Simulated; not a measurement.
## Worked example: the enthalpy of C4H4O2 → C3O2 + CH4

Species: C4H4O2 (diketene) `C=C1CC(=O)O1`, singlet; C3O2 (carbon suboxide) `O=C=C=C=O`, singlet; CH4 (methane) `C`, singlet. 

Shapes, held fixed at every level: PBE0-D4/def2-TZVP. Programs: an electronic-structure code. The zero-point and thermal terms to 298 K, harmonic and unscaled (PBE0-D4/def2-TZVP), stand in the table.

At PBE-D4/def2-TZVPP; 1 Eh = 2625.50 kJ/mol:

```
species  energy (Eh)  H(298 K) − E (kJ/mol)  tabulated ΔfH (kJ/mol)
 C4H4O2  -305.024587                  207.6                  -190.3
   C3O2  -264.558742                   72.6                   -95.6
    CH4   -40.465169                  127.4                   -74.5
```

Question: Work out the reaction enthalpy at 298 K from the calculation and from the table of heats.

Answer: 
1. Electronic: (-264.558742) + (-40.465169) − [(-305.024587)] = 0.000676 Eh = +1.8 kJ/mol.
2. Zero-point and thermal: (72.6) + (127.4) − [(207.6)] = -7.6 kJ/mol.
3. Computed ΔH = -5.8 kJ/mol.
4. From the heats of formation (Active Thermochemical Tables, CRC Handbook of Chemistry and Physics): (-95.6) + (-74.5) − [(-190.3)] = +20.2 kJ/mol.
5. Computed less tabulated: -26.0 kJ/mol. Tabulated heats carry uncertainties of their own.

Wall time of the runs with 5 to 10 atoms in the input: PBE-D4/def2-TZVPP single point (3 runs), 0.3 to 2.3 s each; PBE0-D4/def2-TZVP vibrational analysis (3 runs), 1.7 s to 2.5 min each. They ran on 2 to 4 threads of Arm Neoverse V1 (where recorded). Each time covers all that its run computed. Some hosts were shared with other jobs. The program was a development build.
